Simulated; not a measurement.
# CH8BN: vertical spin-state energies, by script

Which spin state of CH8BN lies lowest at this geometry? The task is vertical spin-state energies, for CH8BN. SMILES: [BH3-][NH2+]C.

Program: the Python package of the program. Level of theory: r2SCAN/cc-pVDZ. These are calculated values, not measurements.

### 1 Starting point

Bond lengths: B1–N2 1.486 Å, N2–C3 1.435 Å, B1–H4 1.172 Å, B1–H5 1.215 Å, B1–H6 1.206 Å, N2–H7 1.037 Å, N2–H8 1.025 Å, C3–H9 1.177 Å, C3–H10 1.096 Å, C3–H11 1.125 Å. Angles (14 of 18 angles, heavy atoms first): B1–N2–C3 109.7°, B1–N2–H7 110.1°, B1–N2–H8 109.8°, C3–N2–H7 108.0°, C3–N2–H8 106.8°, N2–B1–H4 110.9°, N2–B1–H5 113.1°, N2–B1–H6 114.6°, N2–C3–H9 111.3°, N2–C3–H10 113.7°, N2–C3–H11 110.5°, H7–N2–H8 112.3°, H4–B1–H5 104.0°, H4–B1–H6 104.5°.

ch8bn.xyz, read by the script:

```xyz
11

B    -0.76640    0.91230   -0.17720
N    -0.38610   -0.50390    0.06550
C     1.04280   -0.61970    0.11950
H    -1.93050    1.02830   -0.24100
H    -0.36900    1.33690   -1.24440
H    -0.43330    1.67800    0.69340
H    -0.76800   -0.82450    0.97470
H    -0.70200   -1.08760   -0.71580
H     1.48930    0.00840    1.00940
H     1.54560   -0.30410   -0.80230
H     1.34320   -1.68110    0.33890
```

### 2 The script

Contents of ch8bn.py:

```python
import warnings

import dft

warnings.simplefilter("ignore", dft.DeckWarning)

molecule = dft.Crystal.molecule_from_extxyz("ch8bn.xyz")

calc = molecule.calculation()
calc = calc.basis(gaussian="cc-pVDZ").functional("r2SCAN")
found = {}
for unpaired in [0, 2]:
    summary = calc.spin("collinear", total=unpaired).run(threads=1).report
    s = unpaired / 2
    found[unpaired] = summary["free_energy_ev"]
    print(f"2S+1 = {unpaired + 1}: E = {found[unpaired]:.5f} eV, <S^2> = {abs(summary['mean_field']['state']['spin_squared']):.3f} (pure state {s * (s + 1):.2f})")
lowest = min(found, key=found.get)
for unpaired, e in found.items():
    print(f"multiplicity {unpaired + 1}: {(e - found[lowest]):.3f} eV above the lowest")
```

### 3 The calls as engine input

The engine receives this input (first run):

```yaml
crystal:
  periodic: [false, false, false]
  atoms:
    - { symbol: B, position_ang: [-0.7664, 0.9123, -0.1772] }
    - { symbol: "N", position_ang: [-0.3861, -0.5039, 0.0655] }
    - { symbol: C, position_ang: [1.0428, -0.6197, 0.1195] }
    - { symbol: H, position_ang: [-1.9305, 1.0283, -0.241] }
    - { symbol: H, position_ang: [-0.369, 1.3369, -1.2444] }
    - { symbol: H, position_ang: [-0.4333, 1.678, 0.6934] }
    - { symbol: H, position_ang: [-0.768, -0.8245, 0.9747] }
    - { symbol: H, position_ang: [-0.702, -1.0876, -0.7158] }
    - { symbol: H, position_ang: [1.4893, 0.0084, 1.0094] }
    - { symbol: H, position_ang: [1.5456, -0.3041, -0.8023] }
    - { symbol: H, position_ang: [1.3432, -1.6811, 0.3389] }
basis:
  gaussian:
    orbitals: cc-pVDZ
hamiltonian:
  xc: r2scan
magnetization:
  spin_polarized: true
  initial_magnetization: 0.0
```

### 4 Running it

Command:

```console
$ python ch8bn.py
```

Output:

```text
2S+1 = 1: E = -3331.09272 eV, <S^2> = 0.000 (pure state 0.00)
2S+1 = 3: E = -3324.36941 eV, <S^2> = 2.008 (pure state 2.00)
multiplicity 1: 0.000 eV above the lowest
multiplicity 3: 6.723 eV above the lowest
```

It took 18 s on 1 thread of Arm Neoverse V1, shared host; peak memory 0.26 GiB.

### 5 What changed from run to run

The engine's inputs for the other runs:

Run 2, against run 1:

```diff
@@ -22 +22 @@
-  initial_magnetization: 0.0
+  initial_magnetization: 2.0
```

### 6 The runs side by side

One row for each of the 2 runs:

| run | 2S+1 | energy from run 1 (eV) | <S²> | SCF cycles | CPU time (s) |
| --- | --- | --- | --- | --- | --- |
| 1 | 1 | 0.0000 | 0.00 | 17 | 6 |
| 2 | 3 | 6.7233 | 2.01 | 45 | 12 |

### 7 What came out

```
        quantity             value
   runs compared                 2
          lowest  run 1 (2S+1 = 1)
next above it by          6.723 eV
```

**Reading.** In order: multiplicity 1 (+0.00 eV) and multiplicity 3 (+6.72 eV), all at the one geometry. The geometry is a force-field or estimated start, not a minimum of this method, and the basis set is short of its limit. All parts are taken at fixed geometry, without zero-point energy.
